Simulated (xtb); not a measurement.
# AlH2F (SMILES [H][Al]([H])[F]): an attempt with xtb

Wanted: an energy scan of AlH2F.

The calculation is run with xtb 6.7.1 later snapshot.

4 further runs of the same task are left out: 4 set aside as unsound or not needed.

## (1) The structure to begin with

The species is AlH2F (4 atoms), meant as a singlet with charge 0. As SMILES, `[H][Al]([H])[F]`. The shape comes from GFN2-xTB, which is rough for such elements, and wasn't checked as a minimum.

Bond lengths: Al1–F4 1.642 Å, Al1–H2 1.528 Å, Al1–H3 1.528 Å. Angles: H2–Al1–F4 119.2°, H3–Al1–F4 119.2°, H2–Al1–H3 121.7°.

## (2) The run

The input, xcontrol:

```
$scc
   guess=sad
$constrain
   force constant=0.5
   distance: 2, 7, 1.299
$scan
   1: 1.299, 2.292, 14
$end
```

The input, input.xyz:

```xyz
4

Al     0.01960000     0.03268000     0.00094000
H      1.54691000    -0.01787000     0.01408000
H     -0.73899000     1.35882000    -0.01942000
F     -0.82752000    -1.37363000     0.00440000
```

Command:

```bash
xtb input.xyz --dipole --pop --cycles 30 --iterations 80 --input xcontrol --gfn 2 --opt > xtb.out
```

Output:

```text
* xtb version 6.7.1
   ID    Z sym.   atoms
    1   13 Al     1
    2    1 H      2, 3
    3    9 F      4

           -------------------------------------------------
          |                Calculation Setup                |
           -------------------------------------------------

          program call               : xtb input.xyz --dipole --pop --cycles 30 --iterations 80 --input xcontrol --gfn 2 --opt
          coordinate file            : input.xyz
          omp threads                :                     1

########################################################################
[ERROR] Please study the warnings concerning your input carefully
-3- userdata_rdblock: handler could not process input
-2- userdata_scan: Constraint '1' is not defined
-1- userdata_constr: Atomic index is out of bounds for distance constraint
########################################################################

           -------------------------------------------------
          |                 G F N 2 - x T B                 |
           -------------------------------------------------

[... 2 lines left out ...]
        zeta-weighting                 0.500000
[... 35 lines left out ...]
          :  -> wf. convergence          0.1000000E-03 e    :
[... 39 lines left out ...]
         :: total energy              -6.910999150217 Eh    ::
[... 33 lines left out ...]
          :   grad. convergence          0.1000000E-02 Eh/α :
[... 30 lines left out ...]
   *** GEOMETRY OPTIMIZATION CONVERGED AFTER 1 ITERATIONS ***
[... 18 lines left out ...]
 final structure:
[... 41 lines left out ...]
          :  -> SCF convergence          0.1000000E-05 Eh   :
[... 11 lines left out ...]
   *** convergence criteria satisfied after 3 iterations ***
[... 87 lines left out ...]
molecular dipole:
[... 13 lines left out ...]
      molecular mass/u    :       47.9958232
   center of mass at/Å    :       -0.2995758      -0.4971979       0.0021580
  moments of inertia/u·Å² :        0.3589152E+01   0.3395950E+02   0.3754864E+02
rotational constants/cm⁻¹ :        0.4696829E+01   0.4964040E+00   0.4489545E+00

 * 3 selected distances

     #   Z          #   Z                                           value/Å
     1  13          2   1                                         1.5282029
     1  13          3   1                                         1.5279140 (min)
     1  13          4   9                                         1.6417468 (max)

 * 2 distinct bonds (by element types)

   Z      Z             #   av. dist./Å        max./Å        min./Å
   1 H   13 Al          2     1.5280584     1.5282029     1.5279140
   9 F   13 Al          1     1.6417468     1.6417468     1.6417468

optimized geometry written to: xtbopt.xyz

           -------------------------------------------------
          | TOTAL ENERGY               -6.910999150318 Eh   |
          | GRADIENT NORM               0.000266816817 Eh/α |
          | HOMO-LUMO GAP               4.964744551301 eV   |
           -------------------------------------------------

------------------------------------------------------------------------
------------------------------------------------------------------------
 total:
 * wall-time:     0 d,  0 h,  0 min,  0.009 sec
 *  cpu-time:     0 d,  0 h,  0 min,  0.009 sec
 * ratio c/w:     1.000 speedup
 SCF:
 * wall-time:     0 d,  0 h,  0 min,  0.001 sec
 *  cpu-time:     0 d,  0 h,  0 min,  0.001 sec
 * ratio c/w:     0.998 speedup
 ANC optimizer:
 * wall-time:     0 d,  0 h,  0 min,  0.002 sec
 *  cpu-time:     0 d,  0 h,  0 min,  0.002 sec
 * ratio c/w:     1.001 speedup
```

Standard error:

```text
normal termination of xtb
```

It took 0.022 s on 1 thread of Arm Neoverse V2, shared host.

## (3) Reading the log


The log says `[ERROR] Please study the warnings concerning your input carefully`. The fault: an atom count or index doesn't match the structure. 
